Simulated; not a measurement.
Species: C$_{2}$H$_{6}$N, charge 0, doublet. C2H6N (SMILES C[CH]N, doublet).
B3LYP-D3(BJ)/def2-TZVP minimum from the program:
```
C
H 1 1.0829
N 1 1.3979 2 114.75
H 3 1.0094 1 115.11 2 -39.55
H 3 1.0112 4 111.01 1 132.42
C 1 1.4864 2 119.59 3 148.01
H 6 1.0903 1 110.78 2 37.82
H 6 1.0964 7 107.50 1 -121.96
H 6 1.1019 7 107.53 8 -114.43
```
Charge 0, spin multiplicity 2.

Atomisation energy term by term, kcal/mol (programs: the program). Radicals and triplets start from unrestricted determinants; spin-orbit coupling is neglected. Correlated methods leave the cores frozen. Rows without X2C or -DK are non-relativistic. CBS(X,Y): correlation extrapolated as X^-3, Hartree-Fock from the larger set. A bracket is a step between two methods taken in the basis named. '+ core + X2C': CCSD(T) terms for core correlation (cc-pwCVTZ) and scalar relativity (cc-pVTZ-DK). Where a partner has so few electrons that a lower coupled-cluster level is exact, that level stands in.

| term | basis | kcal/mol |
|---|---|---|
| Hartree-Fock | cc-pVQZ | 566.68 |
| CCSD correlation | CBS(cc-pVTZ,cc-pVQZ) | 199.81 |
| (T) | CBS(cc-pVTZ,cc-pVQZ) | 10.75 |
| CCSDT(Q) - CCSD(T) | cc-pVDZ | 0.53 |
| core correlation | cc-pwCVTZ | 2.96 |
| scalar relativity | X2C, cc-pVTZ-DK | -0.65 |
| minus zero-point energy | B3LYP-D3(BJ)/def2-TZVP, harmonic | -49.19 |
| sum: D0 |  | 730.9 |
